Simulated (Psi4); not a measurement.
**One shape, several levels: C3H6O3 (1,3,5-trioxane)**

We compute a comparison of 5 runs (HF/STO-3G, HF/3-21G, B3LYP/6-31G*, HSE06/def2-SVP, TPSSh/def2-SVP) of C3H6O3 (1,3,5-trioxane). 

The calculation is run with Psi4 1.11.

### 1 The molecule

C3H6O3 has 12 atoms, charge 0, and is taken as a singlet. As SMILES, `C1OCOCO1`. The C1–H7 distance was set to 2.420 Å, away from the relaxed value. At this shape a bond of the SMILES string is far longer than usual.

Bond lengths: C1–O2 1.406 Å, O2–C3 1.406 Å, C3–O4 1.398 Å, O4–C5 1.404 Å, C1–O6 1.398 Å, C5–O6 1.404 Å, C1–H8 1.090 Å, C3–H9 1.090 Å, C3–H10 1.100 Å, C5–H11 1.097 Å, C5–H12 1.097 Å. Some angles: C1–O2–C3 110.4°, O2–C1–O6 110.7°, O2–C3–O4 110.7°, C3–O4–C5 110.4°, O4–C5–O6 110.9°, C1–O6–C5 110.4°, O2–C1–H8 108.0°, O6–C1–H8 107.8°, O2–C3–H9 108.0°, O2–C3–H10 109.9°.

### 2 The energy at HF/STO-3G (run 1)

Contents of c3h6o3.dat:

```
memory 1600 MB

molecule mol {
  0 1
  C
  O 1 r2
  C 2 r3 1 a3
  O 3 r4 2 a4 1 d4
  C 4 r5 3 a5 2 d5
  O 1 r6 2 a6 3 d6
  H 1 r7 6 a7 5 d7
  H 1 r8 6 a8 5 d8
  H 3 r9 4 a9 5 d9
  H 3 r10 9 a10 4 d10
  H 5 r11 4 a11 3 d11
  H 5 r12 11 a12 4 d12

  r2 = 1.406385
  r3 = 1.406402
  a3 = 110.40068
  r4 = 1.398312
  a4 = 110.65593
  d4 = -31.98261
  r5 = 1.404436
  a5 = 110.351
  d5 = 67.17838
  r6 = 1.398348
  a6 = 110.65779
  d6 = -31.91453
  r7 = 2.42
  a7 = 110.2593
  d7 = -54.63923
  r8 = 1.089638
  a8 = 107.75263
  d8 = -175.02147
  r9 = 1.089658
  a9 = 107.75526
  d9 = -175.00184
  r10 = 1.100006
  a10 = 110.26197
  d10 = -120.38695
  r11 = 1.096807
  a11 = 106.13792
  d11 = -153.21835
  r12 = 1.096904
  a12 = 110.54291
  d12 = 121.21738
  symmetry c1
}

set basis STO-3G
set puream true
set e_convergence 1e-09
set d_convergence 1e-08
set scf_type pk

energy('hf')
```

On the command line:

```bash
$ psi4 c3h6o3.dat c3h6o3.out -n 1
```

c3h6o3.out:

```text
[...]
  Running in c1 symmetry.
[...]
  Nuclear repulsion =  268.714108480140339
[...]
  Multiplicity = 1
[...]
  Nalpha       = 24
  Nbeta        = 24
[...]
    Number of basis functions: 36
[...]
   @RHF iter   1:  -336.65490017256235   -3.71428e+00   1.59625e-02 DIIS/ADIIS
[...]
   @RHF iter  13:  -336.95501312664817    5.68434e-14   2.66846e-09 DIIS
[...]
    Orbital Energies [Eh]
    ---------------------
    Doubly Occupied:
       1A    -20.335996     2A    -20.327511     3A    -20.311337
       4A    -11.179657     5A    -11.178585     6A    -11.152350
       7A     -1.443196     8A     -1.325691     9A     -1.318804
      10A     -0.928319    11A     -0.911138    12A     -0.748974
      13A     -0.696482    14A     -0.673054    15A     -0.641385
      16A     -0.582001    17A     -0.556499    18A     -0.550270
      19A     -0.491853    20A     -0.444392    21A     -0.429052
      22A     -0.380149    23A     -0.369896    24A     -0.194644
[...]
  @RHF Final Energy:  -336.95501312664817
   => Energetics <=
    Nuclear Repulsion Energy =            268.7141084801403395
    One-Electron Energy =                -996.9957726486410365
    Two-Electron Energy =                 391.3266510418525286
    Total Energy =                       -336.9550131266481685
[...]
 Multipole Moments:
 ------------------------------------------------------------------------------------
     Multipole            Electronic (a.u.)      Nuclear  (a.u.)        Total (a.u.)
 ------------------------------------------------------------------------------------
 L = 1.  Multiply by 2.5417464519 to convert [e a0] to [Debye]
 Dipole X            :          1.7151107           -1.0845724            0.6305384
 Dipole Y            :          0.2836626           -0.7543089           -0.4706464
 Dipole Z            :          1.1238144           -0.9186233            0.2051911
 Magnitude           :                                                    0.8131359
[...]
```

Run time: 2.2 s. Hardware: 1 thread of Intel Xeon Platinum 8259CL at 2.50GHz (Skylake/Cascade Lake), shared host; peak memory 0.18 GiB.

### 3 The energy at HF/3-21G (run 2)

Contents of calc.py:

```python
import psi4

psi4.set_memory('1600 MB')
psi4.set_num_threads(1)
psi4.set_output_file('run.log', False)

m = psi4.geometry("""
C
O 1 1.406385
C 2 1.406402 1 110.40068
O 3 1.398312 2 110.65593 1 -31.98261
C 4 1.404436 3 110.351 2 67.17838
O 1 1.398348 2 110.65779 3 -31.91453
H 1 2.42 6 110.2593 5 -54.63923
H 1 1.089638 6 107.75263 5 -175.02147
H 3 1.089658 4 107.75526 5 -175.00184
H 3 1.100006 9 110.26197 4 -120.38695
H 5 1.096807 4 106.13792 3 -153.21835
H 5 1.096904 11 110.54291 4 121.21738
symmetry c1
no_reorient
no_com
""")

options = {'basis': '3-21G', 'reference': 'rhf', 'puream': True, 'e_convergence': 1e-09, 'd_convergence': 1e-08, 'scf_type': 'pk'}
psi4.set_options(options)

e_tot, wfn = psi4.energy('hf', return_wfn=True)
psi4.oeprop(wfn, 'LOWDIN_CHARGES', 'MAYER_INDICES', 'WIBERG_LOWDIN_INDICES', title='HF')
print(f'total energy {e_tot:.8f} hartree = {e_tot * 27.211386:.5f} eV')
for k, v in sorted(psi4.core.scalar_variables().items()):
    print(f'{k:45s} {v:18.10f}')
```

On the command line:

```bash
$ python calc.py
```

run.log:

```text
[...]
  Running in c1 symmetry.
[...]
  Nuclear repulsion =  268.714108480140283
[...]
  Multiplicity = 1
[...]
  Nalpha       = 24
  Nbeta        = 24
[...]
    Number of basis functions: 66
[...]
   @RHF iter   1:  -339.45041025983073   -8.84782e-01   6.47729e-03 ADIIS/DIIS
[...]
   @RHF iter  12:  -339.54879421667937   -9.43601e-12   9.47934e-09 DIIS
[...]
    Orbital Energies [Eh]
    ---------------------
    Doubly Occupied:
       1A    -20.535708     2A    -20.522299     3A    -20.503859
       4A    -11.372946     5A    -11.312464     6A    -11.311216
       7A     -1.529301     8A     -1.412929     9A     -1.402610
      10A     -0.991861    11A     -0.984771    12A     -0.805477
      13A     -0.764857    14A     -0.756318    15A     -0.728619
      16A     -0.651658    17A     -0.630006    18A     -0.623468
      19A     -0.588156    20A     -0.552335    21A     -0.526380
      22A     -0.477307    23A     -0.462922    24A     -0.301085
[...]
  @RHF Final Energy:  -339.54879421667937
   => Energetics <=
    Nuclear Repulsion Energy =            268.7141084801402826
    One-Electron Energy =                -997.0286996374222781
    Two-Electron Energy =                 388.7657969406025700
    Total Energy =                       -339.5487942166793687
[...]
 Multipole Moments:
 ------------------------------------------------------------------------------------
     Multipole            Electronic (a.u.)      Nuclear  (a.u.)        Total (a.u.)
 ------------------------------------------------------------------------------------
 L = 1.  Multiply by 2.5417464519 to convert [e a0] to [Debye]
 Dipole X            :          2.0645370           -1.0845724            0.9799646
 Dipole Y            :          0.1310819           -0.7543089           -0.6232270
 Dipole Z            :          1.2094266           -0.9186233            0.2908032
 Magnitude           :                                                    1.1972089
[...]
```

Standard output:

```text
total energy -339.54879422 hartree = -9239.59331 eV
CURRENT ENERGY                                   -339.5487942167
CURRENT REFERENCE ENERGY                         -339.5487942167
DD SOLVATION ENERGY                                 0.0000000000
HF KINETIC ENERGY                                 338.2701411586
HF POTENTIAL ENERGY                              -677.8189353753
HF TOTAL ENERGY                                  -339.5487942167
HF VIRIAL RATIO                                     2.0037799761
NUCLEAR REPULSION ENERGY                          268.7141084801
ONE-ELECTRON ENERGY                              -997.0286996374
PCM POLARIZATION ENERGY                             0.0000000000
PE ENERGY                                           0.0000000000
SCF ITERATION ENERGY                             -339.5487942167
SCF ITERATIONS                                     12.0000000000
SCF TOTAL ENERGY                                 -339.5487942167
TWO-ELECTRON ENERGY                               388.7657969406
```

It took 2.8 s on 1 thread of Intel Xeon Platinum 8259CL at 2.50GHz (Skylake/Cascade Lake), shared host; peak memory 0.21 GiB.

Runs 3 to 4 aren't shown in full; the table further down has their settings and results.

### 4 Energy and gradient at TPSSh/def2-SVP (run 5)

Contents of run.py:

```python
import psi4

psi4.set_memory(1600000000)
psi4.set_num_threads(1)
psi4.set_output_file('psi4.out', False)

mol = psi4.geometry("""
0 1
C     -1.011200     0.616703     1.270721
O      0.180100     0.967403     1.930821
C      1.071800     1.586903     1.036921
O      0.913300     1.072603    -0.253679
C     -0.340500     1.434203    -0.772979
O     -1.297200     1.529603     0.250821
H     -0.823100    -1.619600     0.365200
H     -1.823400     0.663203     1.995621
H      2.086400     1.359603     1.362921
H      0.906400     2.674403     1.036621
H     -0.604100     0.657903    -1.501579
H     -0.310000     2.419403    -1.254279
symmetry c1
""")

psi4.set_options({
    'basis': 'def2-SVP',
    'reference': 'rks',
    'puream': True,
    'e_convergence': 1e-09,
    'd_convergence': 1e-08,
    'scf_type': 'pk',
    'dft_radial_points': 99,
    'dft_spherical_points': 590,
})

energy_value, wavefunction = psi4.gradient('TPSSH', return_wfn=True)
psi4.oeprop(wavefunction, 'MULLIKEN_CHARGES', 'DIPOLE', 'QUADRUPOLE')
print('gradient / Eh bohr^-1')
print(energy_value.np.round(6))
print(f'energy = {wavefunction.energy():.10f} Eh')
```

On the command line:

```bash
$ python run.py
```

psi4.out, cut to the lines that bear on the results:

```text
[...]
  Running in c1 symmetry.
[...]
  Nuclear repulsion =  268.714134046145773
[...]
  Multiplicity = 1
[...]
  Nalpha       = 24
  Nbeta        = 24
[...]
    Number of basis functions: 114
[...]
   @RKS iter   1:  -342.89223157991216   -9.74079e-02   6.16814e-03 ADIIS/DIIS
[...]
   @RKS iter  13:  -343.16837742953635   -9.48148e-11   4.33365e-09 DIIS
[...]
  @RKS Final Energy:  -343.16837742953635
   => Energetics <=
    Nuclear Repulsion Energy =            268.7141340461457730
    One-Electron Energy =               -1000.1488795408524766
    Two-Electron Energy =                 428.1835014026337944
    DFT Exchange-Correlation Energy =     -39.9171333374634614
    Empirical Dispersion Energy =           0.0000000000000000
    VV10 Nonlocal Energy =                  0.0000000000000000
    Total Energy =                       -343.1683774295363492
[...]
  -Total Gradient:
     Atom            X                  Y                   Z
    ------   -----------------  -----------------  -----------------
       1       -0.018821657067    -0.024859703010    -0.002266850640
       2        0.030701619465     0.022300134905     0.014198226016
       3       -0.010874936585     0.000869850329     0.009918801479
       4        0.000471283243    -0.002671597190    -0.001623228206
       5       -0.010232972090    -0.002164523566     0.011075680438
       6       -0.002595532454     0.033803437198    -0.013955880537
       7        0.005117327664    -0.038481571835    -0.014315954056
       8        0.004546388574     0.016794461795    -0.000644723179
       9       -0.004522321113     0.001004187808    -0.002139323867
      10        0.002505211357    -0.005630062470    -0.002872298371
      11        0.003008328074     0.004238683101     0.000593328308
      12        0.000692797970    -0.005191354971     0.002025835198
[...]
```

On the terminal:

```text
gradient / Eh bohr^-1
[[-0.018822 -0.02486  -0.002267]
 [ 0.030702  0.0223    0.014198]
 [-0.010875  0.00087   0.009919]
 [ 0.000471 -0.002672 -0.001623]
 [-0.010233 -0.002165  0.011076]
 [-0.002596  0.033803 -0.013956]
 [ 0.005117 -0.038482 -0.014316]
 [ 0.004546  0.016794 -0.000645]
 [-0.004522  0.001004 -0.002139]
 [ 0.002505 -0.00563  -0.002872]
 [ 0.003008  0.004239  0.000593]
 [ 0.000693 -0.005191  0.002026]]
energy = -343.1683774295 Eh
```

Run time: 2.5 min. Hardware: 1 thread of Intel Xeon Platinum 8259CL at 2.50GHz (Skylake/Cascade Lake), shared host; peak memory 0.69 GiB.

### 5 Overview of the runs

```csv
run,level,task,integration grid,energy (Eh),dipole moment (D),HOMO energy (eV),LUMO energy (eV),wall time
1,HF/STO-3G,energy,–,-336.955013,2.07,-5.30,3.52,2.2 s
2,HF/3-21G,energy,–,-339.548794,3.04,-8.19,1.06,2.8 s
3,B3LYP/6-31G* (spherical functions),gradient,99 radial × 590 angular,-343.399683,3.05,-5.86,-2.42,59 s
4,HSE06/def2-SVP,gradient,99 radial × 590 angular,-342.802041,3.08,-5.86,-2.82,2.4 min
5,TPSSh/def2-SVP,gradient,99 radial × 590 angular,-343.168377,3.28,-5.74,-2.86,2.5 min
```

### 6 Outcome

```
                       quantity          value
            run 5: total energy  -343.16838 Eh
           run 5: dipole moment         3.28 D
             run 5: HOMO energy       -5.74 eV
             run 5: LUMO energy       -2.86 eV
           run 5: HOMO–LUMO gap        2.88 eV
run 5: largest force on an atom     2.128 eV/Å
```

In words: The dipole moment (its size) runs from 2.07 D (HF/STO-3G) to 3.28 D (TPSSh/def2-SVP). The two ends differ in method and basis. The HOMO–LUMO gap runs from 2.88 eV (TPSSh/def2-SVP) to 9.25 eV (HF/3-21G). Totals of different functionals can't be ranked against each other. In run 1 the basis is minimal, so the values are rough. In runs 1, 2, 3, 4, 5 a closed-shell determinant meets a far-stretched bond, which it describes badly. All runs together took 6 min, the longest 2.5 min.
